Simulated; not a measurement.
Born–Oppenheimer molecular dynamics of CHO3 (5 atoms, charge 0, multiplicity 2). It goes on from the last frame of an earlier run, with new velocities.

The calculation used an electronic-structure code, UKS revPBE/STO-3G.

```yaml
ensemble: NVT, Nosé–Hoover chain
time_step: 2.5 fs
steps_asked: 40
set_temperature: 500 K
thermostat: time constant 20 fs, chain length 3
seed: 705932
```

First frame:

```xyz
5
Properties=species:S:1:pos:R:3
O 0.804 -1.203 0.812
C 0.045 -0.383 0.157
O -1.152 -0.763 -0.210
O 0.555 0.966 -0.119
H -0.230 1.322 -0.669
```

(1) What does the run give?

(2) What happens to the structure?

(3) How do temperature and energy run in time?

Answers

(1) All steps were run.

```json
{"steps done": "40", "time covered": "100 fs", "mean temperature over the second half": "571 K", "spread of the potential energy over the second half": "23.9 meV per atom", "mean potential energy of the second half above the start": "47.2 meV per atom"}
```

The conserved energy wandered by up to 48.2 meV per atom (net -2.8 meV per atom), which is poor conservation. The mean temperature of the second half is 14 % above the set value. A step of 2.5 fs is long for free X–H stretches (periods near 10 fs) and can bias their spread and the temperature. A run of 0.1 ps of so small a system gives no equilibrium averages. Limits of this set-up: minimal basis.

(2) The same pairs are bonded in the first frame and the last. Pairs count as bonded within 1.25 times the sum of covalent radii (0.12 Å more for H–H). The details hang on the random start.

(3) 
```csv
time (fs),T (K),potential energy less start (eV),conserved less start (meV/atom)
0.0,500,0.000,0.00
7.5,422,0.070,7.73
15.0,249,0.210,20.85
22.5,254,0.304,35.91
30.0,307,0.420,48.17
37.5,1072,0.204,35.29
45.0,810,0.297,20.95
52.5,451,0.301,-2.77
60.0,636,0.224,-2.91
67.5,303,0.417,10.03
75.0,976,0.147,8.45
82.5,776,0.149,0.59
90.0,413,0.202,-3.77
97.5,514,0.170,2.56
```

The run took 36 s on 1 thread of Arm Neoverse V2, with other jobs on the host, peak memory 0.086 GiB.
